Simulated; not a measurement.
Scan of H₂Si, triplet (an excited state: the ground state is a singlet): map of symmetric stretch and bend. Scanned: Si-H bond length and H-Si-H angle.

Calculation: full CI/def2-SVP, frozen core.

Energy in kcal/mol above the lowest grid point; x is the Si-H bond length (Å), y the H-Si-H angle (°).

```
|@#==+*#@@@@|
|@#===+*%@@@|
|%*---=+#@@@|
|#+:::-=*%@@|
|*-.  .-+#%@|
|+-   .:=*%@|
|+-   .:=*#@|
|*-   .:=*#@|
|*=.  .:=*%@|
|%+:..:-+#@@|
|@#----+*%@@|
|@@****#@@@@|
```
Scale: ten equal steps from 0.0 (start of ' ') to 51.2 (end of '@'), in the order ' .:-=+*#%@'; x runs from 1.26 to 2.00, y from 70.0 (bottom) to 180 (top).

Values above 51 kcal/mol are shown as the top step.

Task: Where are the minima of this surface on the grid?

Result: Points that lie below all their neighbours on the grid: x = 1.47, y = 117.71 (0.0 kcal/mol).
